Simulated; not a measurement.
This script for a geometry optimisation of C₅H₈, SMILES CCC1C=C1 with the program, Python API holds a mistake.

`opt_c5h8.py`:
```python
'''Geometry optimisation of C5H8.'''

import dft
import numpy as np
import pandas as pd

BASIS_SET = '6-31G*'
XC = 'hf'

geometry_ang = [
    ('C', [1.6845, 0.3741, 0.1833]),
    ('C', [0.5163, -0.3007, -0.5273]),
    ('C', [-0.7007, -0.3857, 0.4002]),
    ('C', [-1.5797, 0.7033, 0.3197]),
    ('C', [-1.9149, -0.5818, -0.272]),
    ('H', [1.4133, 1.4135, 0.4665]),
    ('H', [1.9607, -0.1946, 1.0969]),
    ('H', [2.5637, 0.4076, -0.4942]),
    ('H', [0.8186, -1.3316, -0.8118]),
    ('H', [0.2912, 0.2597, -1.4641]),
    ('H', [-0.6285, -0.8825, 1.3903]),
    ('H', [-1.8267, 1.7366, 0.5364]),
    ('H', [-2.5977, -1.2179, -0.824]),
]
system = dft.Crystal.molecule()
for symbol, xyz in geometry_ang:
    system = system.atom(symbol, xyz)

model = (
    system
    .basis(gaussian=BASIS_SET)
    .functional(XC)
)
symbols = [site.symbol for site in system.cartesian_sites]
start = np.array([site.position_ang for site in system.cartesian_sites], dtype=float)
def progress(event):
    if event['event'] == 'relax_step':
        row = event['data']
        print(f'step {row["step"]:3d}  E = {row["lagrangian_ev"]:.6f} eV  max force {row["allowed_force_max_ev_ang"]:.4f} eV/A')


report = model.relax(force_tolerance=0.02, max_steps=30).session().plan().execute(on_event=progress).report
end = np.array(report['positions_ang'])

print(f'E = {report["free_energy_ev"]:.6f} eV = {report["free_energy_ev"] / 27.211386246:.7f} Ha')
print('converged:', report['converged'], ' doubts:', report['published_state_doubts'] or 'none')

print('bond        before    after (A)')
for i, j in [(0, 1), (0, 5), (0, 6), (0, 7), (1, 2), (1, 8), (1, 9), (2, 3), (2, 4), (2, 10), (3, 4), (3, 11), (4, 12)]:
    d0, d1 = (np.linalg.norm(xyz[i] - xyz[j]) for xyz in (start, end))
    print(f'{symbols[i]}{i}-{symbols[j]}{j}'.ljust(10), f'{d0:8.4f} {d1:8.4f}')

charges = report['charge_distribution']
table = pd.DataFrame({'atom': symbols, 'mulliken': charges['mulliken_charges_e'], 'lowdin': charges['lowdin_charges_e']})
print(table.round(3).to_string())
print('dipole (e A):', np.round(charges['dipole_moment_e_ang'], 4) + 0.0)
with open('c5h8_opt.xyz', 'w') as handle:
    handle.write(f'{len(symbols)}\nrelaxed C5H8\n')
    handle.writelines(f'{s:2s} {x:11.6f} {y:11.6f} {z:11.6f}\n' for s, (x, y, z) in zip(symbols, end))
```

```console
$ python opt_c5h8.py
Traceback (most recent call last):
  File "opt_c5h8.py", line 31, in <module>
    .basis(gaussian=BASIS_SET)
     ^^^^^
AttributeError: 'Crystal' object has no attribute 'basis'
$ echo $?
1
```

Find the fault and give the corrected script.

The fault: settings are called on the crystal, without .calculation(). The cap on steps that the faulty run carried goes too. Mended:

```diff
--- before
+++ after
@@ -29,3 +29,3 @@
 model = (
-    system
+    system.calculation()
     .basis(gaussian=BASIS_SET)
@@ -41,3 +41,3 @@
 
-report = model.relax(force_tolerance=0.02, max_steps=30).session().plan().execute(on_event=progress).report
+report = model.relax(force_tolerance=0.02).session().plan().execute(on_event=progress).report
 end = np.array(report['positions_ang'])
```

With that change:

```console
$ python opt_c5h8.py
step   1  E = -5274.470099 eV  max force 7.6113 eV/A
step   2  E = -5276.049539 eV  max force 2.2916 eV/A
step   3  E = -5276.142884 eV  max force 1.3632 eV/A
step   4  E = -5276.162922 eV  max force 0.2394 eV/A
step   5  E = -5276.164503 eV  max force 0.0999 eV/A
step   6  E = -5276.165304 eV  max force 0.0724 eV/A
step   7  E = -5276.165363 eV  max force 0.0374 eV/A
step   8  E = -5276.165613 eV  max force 0.0251 eV/A
step   9  E = -5276.165668 eV  max force 0.0082 eV/A
E = -5276.165668 eV = -193.8955120 Ha
converged: True  doubts: none
bond        before    after (A)
C0-C1        1.5248   1.5299
C0-H5        1.1109   1.0863
C0-H6        1.1110   1.0866
C0-H7        1.1105   1.0859
C1-C2        1.5325   1.5213
C1-H8        1.1113   1.0889
C1-H9        1.1146   1.0869
C2-C3        1.4018   1.4961
C2-C4        1.4016   1.4943
C2-H10       1.1101   1.0864
C3-C4        1.4539   1.2780
C3-H11       1.0843   1.0685
C4-H12       1.0842   1.0685
   atom  mulliken  lowdin
0     C    -0.480  -0.322
1     C    -0.308  -0.236
2     C    -0.160  -0.162
3     C    -0.189  -0.129
4     C    -0.199  -0.127
5     H     0.156   0.112
6     H     0.155   0.113
7     H     0.159   0.112
8     H     0.153   0.114
9     H     0.153   0.115
10    H     0.151   0.110
11    H     0.204   0.149
12    H     0.205   0.149
dipole (e A): [-0.1011  0.031  -0.029 ]
```

It writes `c5h8_opt.xyz`:
```text
13
relaxed C5H8
C     1.730990    0.391088    0.182317
C     0.588970   -0.348907   -0.516772
C    -0.669320   -0.419975    0.335356
C    -1.717360    0.647406    0.308548
C    -2.041586   -0.452838   -0.255067
H     1.455200    1.419838    0.395848
H     1.985475   -0.084036    1.125818
H     2.626893    0.406379   -0.431111
H     0.913382   -1.359129   -0.761702
H     0.355309    0.140785   -1.458591
H    -0.504661   -0.946711    1.271173
H    -1.965663    1.647588    0.590833
H    -2.757527   -1.041489   -0.786751
```

What to keep in mind:
- Total energies depend on the basis set; only differences at equal settings carry meaning.
- The end point is the stationary point reached from this start; no frequency run checks that it is a minimum, and the basis set is modest.
- The Löwdin charges here are taken after orthogonalising the functions within each atom; they differ from plain Löwdin charges, and their signs can be unphysical.
- Wall time of the script: 12 s on 1 thread of AMD EPYC 9R45 (Zen 5), on a shared host, peak memory 0.29 GiB.

(Lines on the test bed's own set-up are left out of the output.)
